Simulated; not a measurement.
Input file:

```yaml
crystal:
  periodic: [false, false, false]
  atoms:
    - {symbol: Ge, position_ang: [0.000000, 0.000000, 2.125993]}
    - {symbol: Al, position_ang: [0.000000, 0.000000, -0.262451]}
    - {symbol: H, position_ang: [0.000000, 0.000000, -1.863543]}
basis:
  gaussian: {orbitals: cc-pVDZ}
magnetization: {spin_polarized: false}
hamiltonian: {xc: hf}
accuracy: high
output: {orbitals: {seedname: orbitals}}
```

```sh
$ dft run in.yaml --threads 1 --pin off --events-out ev --progress --plain --max-ram 2393MiB
```

Log:

```
950 factors; integrals over basis functions are off by at most 4.4e-9 eV
mean field evaluation 1: about -63068.6281 eV, gradient 7.1e0 eV
mean field evaluation 2: about -63068.6313 eV, gradient 7.1e0 eV
mean field evaluation 4: about -63069.0486 eV, gradient 7.6e-1 eV
mean field evaluation 8: about -63069.0594 eV, gradient 1.4e-3 eV
mean field evaluation 16: about -63047.4253 eV, gradient 1.6e1 eV
mean field -63069.05944019 eV, -2317.7451846831 hartree, gradient 5.9e-8 eV, S^2 0.000000; 0 other end points of the search recorded, 0 dependent functions left out
reference -63069.05944019 eV, -2317.7451846831 hartree; 23, 23 occupied and 27, 27 virtual orbitals, 950 factors
Total energy: -63069.05944019 eV, -2317.7451846831 hartree
```

Ran on 1 thread of Arm Neoverse V1, shared host: 1.3 s wall, 0.17 GiB peak host memory.
